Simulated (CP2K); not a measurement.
# C3H4O (cyclopropanone), step by step

Wanted: energy and gradient (BLYP/cc-pVDZ), then energy and gradient (BLYP/aug-cc-pVDZ), then energy and forces (BLYP/cc-pVTZ), then energy and gradient (BLYP/aug-cc-pVTZ), then energy and gradient (BLYP/cc-pVQZ) of C3H4O (cyclopropanone). 

The results are computed with CP2K 2026.2.

## Step 1: The molecule

C3H4O: 8 atoms, total charge 0, spin state singlet. As SMILES, `O=C1CC1`. The shape is that of a GFN2-xTB optimisation.

Bond lengths: O1–C2 1.190 Å, C2–C3 1.462 Å, C2–C4 1.461 Å, C3–C4 1.538 Å, C3–H5 1.080 Å, C3–H6 1.080 Å, C4–H7 1.080 Å, C4–H8 1.080 Å. Some angles: O1–C2–C3 148.2°, O1–C2–C4 148.3°, C3–C2–C4 63.5°, C2–C3–C4 58.2°, C2–C4–C3 58.3°, C2–C3–H5 119.0°, C2–C3–H6 118.9°, C4–C3–H5 118.4°, C4–C3–H6 118.3°, C2–C4–H7 118.9°.

## Step 2: Energy and forces at BLYP/cc-pVDZ (run 1)

The input, molecule.xyz:

```xyz
8

O     -1.869060     0.509560     0.865360
C     -0.821000     0.223790     0.380300
C      0.529990     0.638040     0.007180
C      0.017450    -0.786990    -0.260520
H      0.660160     1.302500    -0.833800
H      1.265290     0.779130     0.785220
H     -0.195950    -1.071190    -1.280330
H      0.413110    -1.594840     0.336590
```

The input, molecule.inp:

```
&GLOBAL
  PROJECT_NAME molecule
  RUN_TYPE ENERGY_FORCE
  PRINT_LEVEL MEDIUM
&END GLOBAL

&FORCE_EVAL
  METHOD QUICKSTEP
  &DFT
    BASIS_SET_FILE_NAME ./cc_pvdz.basis
    POTENTIAL_FILE_NAME POTENTIAL
    # Quickstep
    &QS
      METHOD GAPW
      EPS_DEFAULT 1.0E-10
    &END QS
    &MGRID
      CUTOFF 280
      REL_CUTOFF 50
      NGRIDS 4
    &END MGRID
    &POISSON
      PERIODIC NONE
      POISSON_SOLVER WAVELET
    &END POISSON
    # self-consistent field
    &SCF
      SCF_GUESS ATOMIC
      EPS_SCF 1.0E-06
      MAX_SCF 100
      ADDED_MOS 10
      &DIAGONALIZATION
        ALGORITHM STANDARD
      &END DIAGONALIZATION
      &MIXING
        METHOD DIRECT_P_MIXING
        ALPHA 0.4
      &END MIXING
    &END SCF
    # functional
    &XC
      &XC_FUNCTIONAL
        &GGA_X_B88
        &END GGA_X_B88
        &GGA_C_LYP
        &END GGA_C_LYP
      &END XC_FUNCTIONAL
    &END XC
    &PRINT
      &MOMENTS
        PERIODIC F
        REFERENCE COM
        MAX_MOMENT 1
      &END MOMENTS
      &MO ON
        ENERGIES T
        OCCUPATION_NUMBERS T
        NDIGITS 6
        &EACH
          QS_SCF 0
        &END EACH
        ADD_LAST NUMERIC
      &END MO
      &HIRSHFELD OFF
      &END HIRSHFELD
    &END PRINT
  &END DFT
  # structure
  &SUBSYS
    &CELL
      ABC 11.3 11.3 11.3
      PERIODIC NONE
    &END CELL
    &TOPOLOGY
      COORD_FILE_NAME molecule.xyz
      COORD_FILE_FORMAT XYZ
      &CENTER_COORDINATES
      &END CENTER_COORDINATES
    &END TOPOLOGY
    &KIND O
      BASIS_SET cc-pVDZ
      POTENTIAL ALL
    &END KIND
    &KIND C
      BASIS_SET cc-pVDZ
      POTENTIAL ALL
    &END KIND
    &KIND H
      BASIS_SET cc-pVDZ
      POTENTIAL ALL
    &END KIND
  &END SUBSYS
  # extra output
  &PRINT
    &FORCES ON
    &END FORCES
  &END PRINT
&END FORCE_EVAL
```

Launch:

```bash
$ OMP_NUM_THREADS=2 cp2k.psmp molecule.inp > molecule.out
```

The program printed:

```text
CP2K| version string:                                       CP2K version 2026.2
[...]
 GLOBAL| Method name                                                        CP2K
[...]
 GLOBAL| Run type                                                   ENERGY_FORCE
[...]
 DFT| Spin restricted Kohn-Sham (RKS) calculation                            RKS
 DFT| Multiplicity                                                             1
[...]
 DFT| Charge                                                                   0
[...]
 FUNCTIONAL| GGA_X_B88:
[...]
 FUNCTIONAL| GGA_C_LYP:
[...]
 QS| Method:                                                                GAPW
[...]
 QS| Density cutoff [a.u.]:                                                140.0
[...]
 QS| Relative density cutoff [a.u.]:                                        25.0
[...]
                             - Atoms:                                          8
[...]
                             - Spherical basis functions:                     76
[...]
 Number of electrons:                                                         30
[...]
     1 P_Mix/Diag. 0.40E+00    1.8     0.96411209      -192.6246769098 -1.93E+02
[...]
    15 DIIS/Diag.  0.38E-06    1.0     0.00000066      -191.8183673811 -2.16E-12
  *** SCF run converged in    15 steps ***
[...]
  Overlap energy of the core charge distribution:               0.00000833305930
  Self energy of the core charge distribution:               -165.89025592049973
  Core Hamiltonian energy:                                    -26.23351920266743
  Hartree energy:                                              58.77934570120006
  Exchange-correlation energy:                                -10.50232069333099
[...]
                     Mulliken Population Analysis
 #  Atom  Element  Kind  Atomic population                           Net charge
       1     O        1          8.109261                             -0.109261
       2     C        2          5.981301                              0.018699
       3     C        2          6.011072                             -0.011072
       4     C        2          6.011235                             -0.011235
       5     H        3          0.971836                              0.028164
       6     H        3          0.971750                              0.028250
       7     H        3          0.971712                              0.028288
       8     H        3          0.971832                              0.028168
 # Total charge                             30.000000                  0.000000
[...]
  Dipole moment [Debye]
    X=  0.2087619E+01 Y= -0.5697948E+00 Z= -0.9665347E+00  Total=      2.3700229
 ENERGY| Total FORCE_EVAL ( QS ) energy [hartree]           -191.818367381134095
 FORCES| Atomic forces [hartree/bohr]
 FORCES|   Atom     x               y               z               |f|
 FORCES|      1 -3.84075377E-02  1.02565683E-02  1.78847407E-02   4.35912847E-02
 FORCES|      2  1.42300795E-02 -3.85864721E-03 -6.53939448E-03   1.61291041E-02
 FORCES|      3  9.30963595E-03  1.28231318E-02  7.51695522E-04   1.58640183E-02
 FORCES|      4 -7.78862561E-04 -1.52847167E-02 -4.87415534E-03   1.60619607E-02
 FORCES|      5  1.80937033E-03  9.47437939E-03 -1.25183872E-02   1.58034080E-02
 FORCES|      6  1.07639672E-02  1.74294752E-03  1.13639795E-02   1.57493138E-02
 FORCES|      7 -2.95204357E-03 -3.78415339E-03 -1.48823833E-02   1.56371260E-02
 FORCES|      8  5.98786991E-03 -1.15722565E-02  8.95912598E-03   1.58125787E-02
 FORCES| Sum    -3.75210007E-05 -2.02746754E-04  1.45221419E-04
 FORCES| Total atomic force                                       2.52197011E-04
[...]
```

Run time: 20 s. Hardware: 2 threads of AMD EPYC 7B13 (Zen 3), shared host; peak memory 0.84 GiB.

## Step 3: Energy and forces at BLYP/aug-cc-pVDZ (run 2)

molecule.xyz is that of step 2.

The input, run.inp:

```
&GLOBAL
  PROJECT_NAME run
  RUN_TYPE ENERGY_FORCE
  PRINT_LEVEL MEDIUM
&END GLOBAL

&FORCE_EVAL
  METHOD Quickstep
  &DFT
    BASIS_SET_FILE_NAME ./aug_cc_pvdz.basis
    POTENTIAL_FILE_NAME POTENTIAL
    # Quickstep
    &QS
      METHOD GAPW
      EPS_DEFAULT 1.0E-10
    &END QS
    &MGRID
      CUTOFF 280
      REL_CUTOFF 50
      NGRIDS 4
    &END MGRID
    # no periodic images
    &POISSON
      PERIODIC NONE
      POISSON_SOLVER WAVELET
    &END POISSON
    &SCF
      SCF_GUESS ATOMIC
      EPS_SCF 1.0E-06
      MAX_SCF 100
      ADDED_MOS 10
      &DIAGONALIZATION
        ALGORITHM STANDARD
      &END DIAGONALIZATION
      &MIXING
        METHOD DIRECT_P_MIXING
        ALPHA 0.4
      &END MIXING
    &END SCF
    &XC
      &XC_FUNCTIONAL
        &GGA_X_B88
        &END GGA_X_B88
        &GGA_C_LYP
        &END GGA_C_LYP
      &END XC_FUNCTIONAL
    &END XC
    &PRINT
      &MOMENTS
        PERIODIC F
        REFERENCE COM
        MAX_MOMENT 1
      &END MOMENTS
      &MO ON
        ENERGIES T
        OCCUPATION_NUMBERS T
        NDIGITS 6
        &EACH
          QS_SCF 0
        &END EACH
        ADD_LAST NUMERIC
      &END MO
      &HIRSHFELD OFF
      &END HIRSHFELD
    &END PRINT
  &END DFT
  # atoms, cell and kinds
  &SUBSYS
    # vacuum box
    &CELL
      ABC 11.3 11.3 11.3
      PERIODIC NONE
    &END CELL
    &TOPOLOGY
      COORD_FILE_NAME molecule.xyz
      COORD_FILE_FORMAT XYZ
      &CENTER_COORDINATES
      &END CENTER_COORDINATES
    &END TOPOLOGY
    &KIND O
      BASIS_SET aug-cc-pVDZ
      POTENTIAL ALL
    &END KIND
    &KIND C
      BASIS_SET aug-cc-pVDZ
      POTENTIAL ALL
    &END KIND
    &KIND H
      BASIS_SET aug-cc-pVDZ
      POTENTIAL ALL
    &END KIND
  &END SUBSYS
  &PRINT
    &FORCES ON
    &END FORCES
  &END PRINT
&END FORCE_EVAL
```

Launch:

```bash
$ OMP_NUM_THREADS=2 cp2k.psmp -i run.inp -o run.out
```

The program printed:

```text
CP2K| version string:                                       CP2K version 2026.2
[...]
 GLOBAL| Method name                                                        CP2K
[...]
 GLOBAL| Run type                                                   ENERGY_FORCE
[...]
 DFT| Spin restricted Kohn-Sham (RKS) calculation                            RKS
 DFT| Multiplicity                                                             1
[...]
 DFT| Charge                                                                   0
[...]
 FUNCTIONAL| GGA_X_B88:
[...]
 FUNCTIONAL| GGA_C_LYP:
[...]
 QS| Method:                                                                GAPW
[...]
 QS| Density cutoff [a.u.]:                                                140.0
[...]
 QS| Relative density cutoff [a.u.]:                                        25.0
[...]
                             - Atoms:                                          8
[...]
                             - Spherical basis functions:                    128
[...]
 Number of electrons:                                                         30
[...]
     1 P_Mix/Diag. 0.40E+00    2.1     1.05834169      -192.6000914163 -1.93E+02
[...]
    15 DIIS/Diag.  0.28E-06    1.2     0.00000056      -191.8379500948 -2.47E-12
  *** SCF run converged in    15 steps ***
[...]
  Overlap energy of the core charge distribution:               0.00000833305930
  Self energy of the core charge distribution:               -165.89025592049973
  Core Hamiltonian energy:                                    -26.24570429000126
  Hartree energy:                                              58.72568435904015
  Exchange-correlation energy:                                -10.47209163698382
[...]
                     Mulliken Population Analysis
 #  Atom  Element  Kind  Atomic population                           Net charge
       1     O        1          8.349191                             -0.349191
       2     C        2          5.658575                              0.341425
       3     C        2          4.671802                              1.328198
       4     C        2          4.671526                              1.328474
       5     H        3          1.663063                             -0.663063
       6     H        3          1.661149                             -0.661149
       7     H        3          1.661526                             -0.661526
       8     H        3          1.663168                             -0.663168
 # Total charge                             30.000000                  0.000000
[...]
  Dipole moment [Debye]
    X=  0.2541865E+01 Y= -0.6935049E+00 Z= -0.1176788E+01  Total=      2.8856294
 ENERGY| Total FORCE_EVAL ( QS ) energy [hartree]           -191.837950094784020
 FORCES| Atomic forces [hartree/bohr]
 FORCES|   Atom     x               y               z               |f|
 FORCES|      1 -3.92201262E-02  1.04864762E-02  1.82946064E-02   4.45295083E-02
 FORCES|      2  1.82631367E-02 -4.95949993E-03 -8.40519089E-03   2.07071494E-02
 FORCES|      3  9.68103162E-03  1.56983528E-02  1.54528409E-03   1.85080673E-02
 FORCES|      4 -2.36236125E-03 -1.78337287E-02 -5.10739103E-03   1.87004833E-02
 FORCES|      5  1.63901768E-03  8.02079552E-03 -1.06271315E-02   1.34147480E-02
 FORCES|      6  9.21683315E-03  1.48464841E-03  9.56182933E-03   1.33634866E-02
 FORCES|      7 -2.40137057E-03 -3.25119877E-03 -1.26205159E-02   1.32519544E-02
 FORCES|      8  5.14905422E-03 -9.84096297E-03  7.53763799E-03   1.34228647E-02
 FORCES| Sum    -3.47846147E-05 -1.95117434E-04  1.79128446E-04
 FORCES| Total atomic force                                       2.67147492E-04
[...]
```

Run time: 23 s. Hardware: 2 threads of AMD EPYC 7B13 (Zen 3), shared host; peak memory 0.85 GiB.

Runs 3 to 4 aren't shown in full; the table further down has their settings and results.

## Step 4: Energy and forces at BLYP/cc-pVQZ (run 5)

molecule.xyz is that of step 3.

The input, mol.inp:

```
&GLOBAL
   PROJECT_NAME mol
   RUN_TYPE ENERGY_FORCE
   PRINT_LEVEL MEDIUM
&END

&FORCE_EVAL
   METHOD QUICKSTEP
   &DFT
      BASIS_SET_FILE_NAME ./cc_pvqz.basis
      POTENTIAL_FILE_NAME POTENTIAL
      &QS
         METHOD GAPW
         EPS_DEFAULT 1.0E-10
      &END
      &MGRID
         CUTOFF 280
         REL_CUTOFF 50
         NGRIDS 4
      &END
      &POISSON
         PERIODIC NONE
         POISSON_SOLVER WAVELET
      &END
      &SCF
         SCF_GUESS ATOMIC
         EPS_SCF 1.0E-06
         MAX_SCF 100
         ADDED_MOS 10
         &DIAGONALIZATION
            ALGORITHM STANDARD
         &END
         &MIXING
            METHOD DIRECT_P_MIXING
            ALPHA 0.4
         &END
      &END
      &XC
         &XC_FUNCTIONAL
            &GGA_X_B88
            &END
            &GGA_C_LYP
            &END
         &END
      &END
      &PRINT
         &MOMENTS
            PERIODIC F
            REFERENCE COM
            MAX_MOMENT 1
         &END
         &MO ON
            ENERGIES T
            OCCUPATION_NUMBERS T
            NDIGITS 6
            &EACH
               QS_SCF 0
            &END
            ADD_LAST NUMERIC
         &END
         &HIRSHFELD OFF
         &END
      &END
   &END
   &SUBSYS
      &CELL
         ABC 11.3 11.3 11.3
         PERIODIC NONE
      &END
      &TOPOLOGY
         COORD_FILE_NAME molecule.xyz
         COORD_FILE_FORMAT XYZ
         &CENTER_COORDINATES
         &END
      &END
      &KIND O
         BASIS_SET cc-pVQZ
         POTENTIAL ALL
      &END
      &KIND C
         BASIS_SET cc-pVQZ
         POTENTIAL ALL
      &END
      &KIND H
         BASIS_SET cc-pVQZ
         POTENTIAL ALL
      &END
   &END
   &PRINT
      &FORCES ON
      &END
   &END
&END
```

Launch:

```bash
$ OMP_NUM_THREADS=2 cp2k.psmp -i mol.inp -o mol.out
```

The program printed:

```text
CP2K| version string:                                       CP2K version 2026.2
[...]
 GLOBAL| Method name                                                        CP2K
[...]
 GLOBAL| Run type                                                   ENERGY_FORCE
[...]
 DFT| Spin restricted Kohn-Sham (RKS) calculation                            RKS
 DFT| Multiplicity                                                             1
[...]
 DFT| Charge                                                                   0
[...]
 FUNCTIONAL| GGA_X_B88:
[...]
 FUNCTIONAL| GGA_C_LYP:
[...]
 QS| Method:                                                                GAPW
[...]
 QS| Density cutoff [a.u.]:                                                140.0
[...]
 QS| Relative density cutoff [a.u.]:                                        25.0
[...]
                             - Atoms:                                          8
[...]
                             - Spherical basis functions:                    340
[...]
 Number of electrons:                                                         30
[...]
     1 P_Mix/Diag. 0.40E+00    2.0     1.29486738      -192.6558387482 -1.93E+02
[...]
    15 DIIS/Diag.  0.38E-06    1.4     0.00000053      -191.9063649391 -2.67E-12
  *** SCF run converged in    15 steps ***
[...]
  Overlap energy of the core charge distribution:               0.00000833305930
  Self energy of the core charge distribution:               -165.89025592049973
  Core Hamiltonian energy:                                    -26.02359939351204
  Hartree energy:                                              55.32052927482447
  Exchange-correlation energy:                                 -9.66438872936663
[...]
                     Mulliken Population Analysis
 #  Atom  Element  Kind  Atomic population                           Net charge
       1     O        1          8.309637                             -0.309637
       2     C        2          5.679497                              0.320503
       3     C        2          6.178298                             -0.178298
       4     C        2          6.178269                             -0.178269
       5     H        3          0.913537                              0.086463
       6     H        3          0.913580                              0.086420
       7     H        3          0.913651                              0.086349
       8     H        3          0.913531                              0.086469
 # Total charge                             30.000000                 -0.000000
[...]
  Dipole moment [Debye]
    X=  0.2481759E+01 Y= -0.6772646E+00 Z= -0.1148989E+01  Total=      2.8174438
 ENERGY| Total FORCE_EVAL ( QS ) energy [hartree]           -191.906364939145448
 FORCES| Atomic forces [hartree/bohr]
 FORCES|   Atom     x               y               z               |f|
 FORCES|      1 -2.58272032E-02  7.03728256E-03  1.19675714E-02   2.93221850E-02
 FORCES|      2  1.27985227E-02 -3.45858923E-03 -5.88305425E-03   1.45042873E-02
 FORCES|      3  8.70186697E-03  1.54464162E-02  1.82835439E-03   1.78229387E-02
 FORCES|      4 -3.00520769E-03 -1.71389828E-02 -4.62907704E-03   1.80056758E-02
 FORCES|      5  8.84420345E-04  3.90220505E-03 -5.46739162E-03   6.77508485E-03
 FORCES|      6  4.73450379E-03  5.94452734E-04  4.74682425E-03   6.73061963E-03
 FORCES|      7 -1.03821948E-03 -1.50913182E-03 -6.37025485E-03   6.62838784E-03
 FORCES|      8  2.76288039E-03 -4.86701394E-03  3.83452191E-03   6.78416472E-03
 FORCES| Sum     1.15637880E-05  6.63877270E-06  2.74941465E-05
 FORCES| Total atomic force                                       3.05568746E-05
[...]
```

It took 28 s on 2 threads of AMD EPYC 7B13 (Zen 3), shared host; peak memory 0.87 GiB.

## Step 5: All runs side by side

```csv
run,level,energy (Eh),dipole moment (D),HOMO energy (eV),LUMO energy (eV),wall time
1,BLYP/cc-pVDZ,-191.818367,2.37,-5.03,-1.61,20 s
2,BLYP/aug-cc-pVDZ,-191.837950,2.89,-5.39,-2.00,23 s
3,BLYP/cc-pVTZ,-191.889527,2.70,-5.32,-1.87,21 s
4,BLYP/aug-cc-pVTZ,-191.893038,2.88,-5.42,-2.01,24 s
5,BLYP/cc-pVQZ,-191.906365,2.82,-5.39,-1.95,28 s
```

Convergence of the HOMO energy of singlet C3H4O with the basis set, against the last point:

| basis set | from the last (eV) | wall time |
| --- | --- | --- |
| cc-pVDZ | +0.3656 | 20 s |
| aug-cc-pVDZ | +0.0050 | 23 s |
| cc-pVTZ | +0.0753 | 21 s |
| aug-cc-pVTZ | -0.0306 | 24 s |
| cc-pVQZ | +0.0000 | 28 s |

Convergence of the total energy of singlet C3H4O with the basis set, against the last point:

```csv
basis set,from the last (mEh),wall time
cc-pVDZ,+87.998,20 s
aug-cc-pVDZ,+68.415,23 s
cc-pVTZ,+16.838,21 s
aug-cc-pVTZ,+13.327,24 s
cc-pVQZ,+0.000,28 s
```

## Step 6: Summary of results

| quantity | value |
| --- | --- |
| run 5, BLYP/cc-pVQZ: total energy | -191.90636 Eh |
| run 5, BLYP/cc-pVQZ: dipole moment | 2.82 D |
| run 5, BLYP/cc-pVQZ: HOMO energy | -5.39 eV |
| run 5, BLYP/cc-pVQZ: LUMO energy | -1.95 eV |
| run 5, BLYP/cc-pVQZ: HOMO–LUMO gap | 3.44 eV |
| run 5, BLYP/cc-pVQZ: largest force on an atom | 1.508 eV/Å |

What this shows: For the HOMO energy of singlet C3H4O to stay within 0.1 eV of the last point, aug-cc-pVDZ is the first point of the series from which all later ones do (23 s against 28 s). The dipole moment (its size) runs from 2.37 D (BLYP/cc-pVDZ) to 2.89 D (BLYP/aug-cc-pVDZ). The HOMO–LUMO gap runs from 3.39 eV (BLYP/aug-cc-pVDZ) to 3.45 eV (BLYP/cc-pVTZ). All runs together took 1.9 min, the longest 28 s.
